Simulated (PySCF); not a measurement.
Compound: C₅H₈Cl (doublet state).
Structure used (GFN2-xTB), in Å, numbered top down from 1:
```xyz
14
C5H8Cl angstrom
C     -0.934    1.149    0.245
C     -0.269   -0.173    0.053
C     -1.156   -1.362    0.215
C      1.064   -0.337   -0.253
C      2.003    0.651   -0.435
Cl     3.624    0.261   -0.813
H     -1.370    1.207    1.245
H     -0.248    1.979    0.119
H     -1.753    1.263   -0.468
H     -0.612   -2.291    0.063
H     -1.597   -1.376    1.213
H     -1.982   -1.322   -0.498
H      1.416   -1.354   -0.366
H      1.812    1.706   -0.358
```

The hyperfine couplings belong to this conformer and change with its torsions.

Identity: `CC(C)=C[CH]Cl` [radical].

Theory: PySCF 2.14.0, UKS B3LYP, pcH-1 on C Cl H, non-relativistic, mean-field spin-orbit, GIAO. Geometry: GFN2-xTB, one conformer, isolated molecule. GFN2-xTB frequencies show an imaginary mode (70i cm⁻¹), so this geometry is no minimum at that level. A GFN2-xTB geometry isn't a minimum of the functional, and hyperfine couplings can be far from their values at a DFT geometry. No stability test was run, so a lower SCF solution isn't excluded. ⟨S²⟩ is 0.774 where a pure state has 0.75.

Problem. What is the g tensor, term by term?

Solution. 
```
                    Δg (ppm)     1     2     3
relativistic mass correction  -164  -164  -164
            gauge correction    -5    34    34
   orbital Zeeman/spin–orbit  -366  3435  4479
                       total  -535  3306  4350
```

So g = 2.00178, 2.00563, 2.00667 and g_iso = 2.00469; the tensor is rhombic: the two nearest values differ by 21 % of g3 − g1. Axes: g3 points within 2° of the C2–C3 bond.

Problem. How much does each term add to the isotropic shift?

Solution. The orbital-Zeeman/spin–orbit term 2516, the mass correction -164 and the gauge correction 21 ppm, for a total of 2374 ppm. The orbital-Zeeman/spin–orbit term is the largest in size. The mass correction is the same along every axis, so the anisotropy comes from the other two: their spans along these axes are 40 (gauge) and 4845 ppm (orbital Zeeman/spin–orbit).

Problem. What effective moment and Curie constant follow for a powder?

Solution. With the mean of g² = 4.0188 and S(S+1) = 0.75: μ_eff = √(⟨g²⟩S(S+1)) = 1.736 μB and χT = 0.12505·⟨g²⟩·S(S+1) = 0.377 cm³ K/mol (cgs; spin-Hamiltonian part alone).

Problem. In a frozen sample, at which fields do the three g values resonate at 9.5, 34, 94 and 263 GHz (hyperfine left aside), and which band first spreads them over more than twice a line width of 0.3 mT?

Solution. 
| band | GHz | B(g3) mT | B(g2) mT | B(g1) mT | spread mT |
| --- | --- | --- | --- | --- | --- |
| X | 9.5 | 338.25 | 338.42 | 339.07 | 0.83 |
| Q | 34.0 | 1210.57 | 1211.20 | 1213.53 | 2.95 |
| W | 94.0 | 3346.88 | 3348.62 | 3355.05 | 8.17 |
| J | 263.0 | 9364.15 | 9369.02 | 9387.00 | 22.85 |

The spread grows in proportion to the frequency. X band is the first where it exceeds 0.6 mT.

The largest Mulliken spin populations are on C5 (+0.61), C2 (+0.59) and C4 (-0.24). The positive populations add up to 1.36 and the negative ones to -0.36, together 2S = 1. The angles at C5 add up to 360.0°, so it is planar; its axial dipolar tensor and the negative coupling of its proton fit spin in a p orbital normal to that plane.

The HOMO–LUMO gaps are 5.75 eV among the α and 5.37 eV among the β orbitals.

On an Arm Neoverse V1 with one thread, no GPU, on a shared host, this took 55 s wall (with the writing of density and orbital grids) and 0.89 GiB of memory at its peak.
